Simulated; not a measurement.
The input, for the program:

```yaml
crystal:
  periodic: [false, false, false]
  atoms:
    - {symbol: Ge, position_ang: [0.000000, 0.000000, 0.000000]}
    - {symbol: B, position_ang: [0.000000, 0.000000, 1.977400]}
basis:
  gaussian: {orbitals: "6-31G*"}
magnetization: {spin_polarized: false, initial_magnetization: 3}
hamiltonian: {pseudopotentials: {relativity: none}}
correlation: {method: bccd_t, electrons: outside_noble_gas}
```

```sh
$ dft run in.yaml --threads 1 --pin off --events-out ev --progress --plain --max-ram 2393MiB
```

Q: Roughly how long does this take on 1 thread of Arm Neoverse N1, shared host, and how much host memory?

A: 7 s wall and 0.18 GiB.

```
449 factors; integrals over basis functions are off by at most 7.7e-4 eV
mean field evaluation 1: about -57133.1414 eV, gradient 5.5e0 eV
mean field evaluation 2: about -57133.1503 eV, gradient 5.5e0 eV
mean field evaluation 4: about -57133.6917 eV, gradient 1.9e0 eV
mean field evaluation 8: about -57133.8331 eV, gradient 8.9e-1 eV
mean field evaluation 16: about -57133.8899 eV, gradient 1.7e-6 eV
mean field evaluation 32: about -57122.8166 eV, gradient 2.1e1 eV
mean field evaluation 64: about -57133.8584 eV, gradient 5.1e-1 eV
mean field evaluation 96: about -57125.1914 eV, gradient 3.2e-1 eV
mean field evaluation 128: about -57130.6699 eV, gradient 1.3e0 eV
mean field evaluation 160: about -57130.7553 eV, gradient 1.1e0 eV
mean field evaluation 192: about -57131.4345 eV, gradient 4.8e-1 eV
mean field evaluation 224: about -57130.7227 eV, gradient 2.3e0 eV
mean field evaluation 256: about -57130.7750 eV, gradient 5.2e-2 eV
mean field evaluation 288: about -57130.7220 eV, gradient 5.9e-4 eV
mean field -57133.88994252 eV, -2099.6317286459 hartree, gradient 1.3e-6 eV, S^2 3.750000; 8 other end points of the search recorded, 0 dependent functions left out
mean field evaluation 320: about -57133.8826 eV, gradient 7.4e-1 eV
mean field evaluation 352: about -57133.9387 eV, gradient 1.4e-1 eV
determinant -57133.88994252 eV, -2099.6317286459 hartree, with singles and doubles -57137.53645237 eV, -2099.7657354113 hartree
determinant -57131.43807610 eV, -2099.5416242171 hartree, with singles and doubles -57134.54329030 eV, -2099.6557387340 hartree
determinant -57130.77598436 eV, -2099.5172927944 hartree, with singles and doubles -57134.73339132 eV, -2099.6627248179 hartree
determinant -57130.72199453 eV, -2099.5153087049 hartree, with singles and doubles -57134.66004683 eV, -2099.6600294573 hartree
15 core orbitals not correlated: weight in the atoms' cores, before any rotation towards them, 1.000 or more for the frozen orbitals, at most 0.000 for the correlated occupied ones
reference -57133.88994252 eV, -2099.6317286459 hartree; 5, 2 occupied and 30, 33 virtual orbitals, 449 factors
second order -2.91082911 eV of doubles, -0.02841517 eV of singles
cycle   1  -3.65035835 eV  change   -1.1e-1 eV  update   2.4e-2
cycle   2  -3.65448045 eV  change   -4.1e-3 eV  update   9.7e-3
cycle   3  -3.65865465 eV  change   -4.2e-3 eV  update   6.8e-3
cycle   4  -3.66026438 eV  change   -1.6e-3 eV  update   4.7e-3
cycle   5  -3.66177091 eV  change   -1.5e-3 eV  update   2.0e-3
cycle   6  -3.66103397 eV  change    7.4e-4 eV  update   6.4e-4
cycle   7  -3.66103616 eV  change   -2.2e-6 eV  update   2.2e-4
cycle   8  -3.66101998 eV  change    1.6e-5 eV  update   8.9e-5
cycle   9  -3.66098697 eV  change    3.3e-5 eV  update   2.7e-5
cycle  10  -3.66099042 eV  change   -3.4e-6 eV  update   9.2e-6
cycle  11  -3.66099241 eV  change   -2.0e-6 eV  update   3.3e-6
perturbative correction -0.20295684 eV, -0.0074585265 hartree
Total energy: -57137.75389177 eV, -2099.7737261618 hartree
```
